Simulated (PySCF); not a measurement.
Ionisation energies (eV) were calculated with PySCF 2.14 by MP2 (valence), PBE0, UHF, in another order, as differences of total energies without spin-orbit coupling. The measured values are between term centres (NIST).

```csv
species,measured,A,B,C
"Be (cc-pVTZ, non-relativistic)",9.323,8.045,8.811,8.970
"Ar (cc-pV(T+d)Z, non-relativistic)",15.819,14.571,15.683,15.720
"Ti (cc-pVTZ-DK, spin-free X2C)",6.828,5.557,6.346,6.570
"Cu (cc-pVTZ-DK, spin-free X2C)",7.726,6.574,7.475,7.931
"As (cc-pVTZ-PP with ECP10MDF, ECP)",10.008,9.424,9.897,9.918
"Yb⁺ (cc-pVTZ-X2C, spin-free X2C)",12.179,11.273,12.210,12.152
"Pb⁺ (cc-pVTZ-PP with ECP60MDF, ECP)",13.869,13.185,13.367,13.721
"Am (cc-pVTZ-X2C, spin-free X2C)",5.974,4.785,5.893,5.685
```

Question: Which column is which method?

Answer: A is UHF (mean error -1.04 eV); B is MP2 (valence) (mean error -0.26 eV); C is PBE0 (mean error -0.13 eV). Hartree-Fock lacks the correlation of the electron removed and comes out lowest. Valence MP2 in a finite basis recovers only part of the missing correlation, so it stays below experiment on average. PBE0, with a quarter of exact exchange, lies close to experiment on average.
